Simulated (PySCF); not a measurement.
**HOMO energy and vertical ionisation energy**

ωB97X-D3(BJ)/ma-def2-TZVP single points (PySCF) on relaxed neutral molecules. The ionisation energy is the difference of two SCF energies at the neutral's structure.

```json
{"molecule": "dimethyl ether, `COC` (C2H6O)", "−ε(HOMO) / eV": "10.02", "vertical ionisation energy / eV": "10.11"}
{"molecule": "trans-2,3-epoxybutane, `C[C@@H]1O[C@H]1C` (C4H8O)", "−ε(HOMO) / eV": "10.28", "vertical ionisation energy / eV": "10.13"}
{"molecule": "2-methoxyethanol, `COCCO` (C3H8O2)", "−ε(HOMO) / eV": "10.36", "vertical ionisation energy / eV": "10.32"}
{"molecule": "propylene oxide, `C[C@@H]1CO1` (C3H6O)", "−ε(HOMO) / eV": "10.40", "vertical ionisation energy / eV": "10.40"}
{"molecule": "methyl acetate, `COC(C)=O` (C3H6O2)", "−ε(HOMO) / eV": "10.58", "vertical ionisation energy / eV": "?"}
{"molecule": "methyl formate, `COC=O` (C2H4O2)", "−ε(HOMO) / eV": "10.97", "vertical ionisation energy / eV": "11.11"}
```

Q: Fit a straight line to the complete rows and predict the ionisation energy of `COC(C)=O` (C3H6O2).

A: IE = -1.385 + 1.134·(−ε) (5 points, rms 0.09 eV, correlation 0.967). At 10.58 this gives 10.61 eV; the calculation itself gave 10.53 eV, so the fit is off by 0.08. One far point carries much of this line.

(methyl acetate) Structures, frequencies and single points took 7.6 min of wall time on 1 thread of Arm Neoverse V2 (shared host), launched as `OMP_NUM_THREADS=1 python redox_run.py task.json out`.
